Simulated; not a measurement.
# A rate constant, worked out

An elementary step of BH$_{3}$SO, singlet (BH₃SO ([OH][BH][SH]) → BHO ([BH][O]) + H₂S; B–S, O–H broken or loosened, S–H formed or tightened). The start structure is the reactant molecule, and the electronic barrier above it is 2.180 eV by CCSD(T) at an estimated basis limit (MP2 extrapolated from triple and quadruple zeta, plus CCSD(T) − MP2 in triple zeta). Basis: def2-TZVPP and def2-QZVPP; cores frozen in the correlated methods. Extrapolation: Hartree–Fock as exp(−7.88 √X), correlation as X^−2.97. Harmonic wavenumbers at PBE0-D4/def2-TZVP, in cm⁻¹:

Start: 341, 345, 600, 712, 838, 859, 1011, 1164, 1352, 2654, 2734, 3864.

Saddle: 1283i, 376, 389, 489, 531, 812, 932, 1133, 1531, 1642, 2711, 2712.

**Question.** Work out the transition-state-theory rate constant at 500 K from these numbers alone (harmonic vibrations; rotation, path degeneracy and anharmonicity left out), and the Wigner tunnelling factor. Use 1 cm⁻¹ = 1.2398 × 10⁻⁴ eV and k_B = 8.617 × 10⁻⁵ eV/K.

**Answer.** Zero-point energies, half the sums: start 16474/2 cm⁻¹ = 1.0213 eV; saddle, real modes only, 13258/2 cm⁻¹ = 0.8219 eV.
Barrier with zero-point energy: 2.180 + 0.8219 − 1.0213 = 1.9806 eV.
k_BT = 0.04309 eV, so the barrier is 45.97 k_BT.
Vibrational partition functions from the zero-point level, ln q = −Σ ln(1 − exp(−hν/k_BT)): start 1.562, saddle 1.568.
k = (k_BT/h) exp(ln q‡ − ln q) exp(−E0/k_BT), with log₁₀(k_BT/h in s⁻¹) = 13.02: log₁₀ k = 13.02 + (0.006 − 45.97)/2.3026 = -6.94, so k ≈ 1 × 10^(-7) s⁻¹.
Wigner factor: 1 + (hν‡/k_BT)²/24 = 1 + (3.69)²/24 = 1.57. A change of 1 kcal/mol (0.043 eV) in the barrier would change k by a factor of 2.7 at this temperature.

T1 diagnostic: at most 0.019.

Labels in which every atom is bracketed show which atoms are joined, not bond orders.

For scale, one of the runs: CCSD(T)/def2-TZVPP, 146 basis functions, launched by `dft run in.yaml --threads 2 --pin off --events-out ev --progress --plain --max-ram 4352MiB`. The run took 13 s on 2 CPU threads of an Arm Neoverse V2 (shared host), with 0.88 GiB of host memory at its peak.
